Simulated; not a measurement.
Ligand exchange: C2HF + BH(CH3)(SH) → C2H2S + BH(CH3)F

Species: C2HF (fluoroacetylene) `C#CF`, singlet; BH(CH3)(SH), singlet; C2H2S (ethynethiol) `C#CS`, singlet; BH(CH3)F, singlet. The partners trade F for SH: C–F and B–SH bonds give way to C–SH and B–F.

Shapes, held fixed at every level: PBE0-D4/def2-TZVP. Flexible molecules stand in one conformer, not always the lowest. Programs: an electronic-structure code. The zero-point and thermal change to 298 K, harmonic and unscaled (PBE0-D4/def2-TZVP), is -1.9 kJ/mol.

(1) Estimate ΔH(298 K) of this reaction.

## Answers

(1) The highest level, CCSD(T)/CBS estimate, gives ΔH(298 K) = -155.3 kJ/mol; the levels span -160.0 to -139.1. The column of differences is taken from that level and isn't an error. No measured value is set beside it here. The CBS estimate extrapolates MP2 from def2-TZVPP and def2-QZVPP and adds CCSD(T) − MP2 in the triple-zeta set, cores frozen. Core time is wall time times threads, on shared x86 and Arm servers, and rough.

| level | kind | ΔH(298 K) (kJ/mol) | less CCSD(T)/CBS estimate | core time (sum over the molecules) |
| --- | --- | --- | --- | --- |
| PBE-D4/def2-TZVPP | GGA | -139.1 | +16.2 | 16 s |
| B3LYP-D4/def2-TZVPP | global hybrid | -151.5 | +3.8 | 18 s |
| r2SCAN0-D4/def2-TZVPP | global hybrid | -149.8 | +5.5 | 23 s |
| MP2/def2-TZVPP | perturbation theory | -160.0 | -4.7 | – |
| CCSD(T)/def2-TZVPP | coupled cluster or CI | -152.6 | +2.7 | 1.9 min |
| CCSD/def2-TZVPP | coupled cluster or CI | -153.8 | +1.5 | – |
| CCSD(T)/CBS estimate | coupled cluster or CI | -155.3 | 0.0 | 7.6 min |

Cost: 20 of the runs behind this (inputs of 4 to 8 atoms) took 1.2 to 62 s of wall time each (median 3.1 s), on 2 threads of AMD EPYC 7R13 (where recorded). Among them: PBE-D4/def2-TZVPP single point (4 runs), 1.2 to 2.7 s each; PBE0-D4/def2-TZVP vibrational analysis (4 runs), 20 to 62 s each. This isn't a like-for-like benchmark. Some hosts were shared, so the times are rough. The program was a development build.
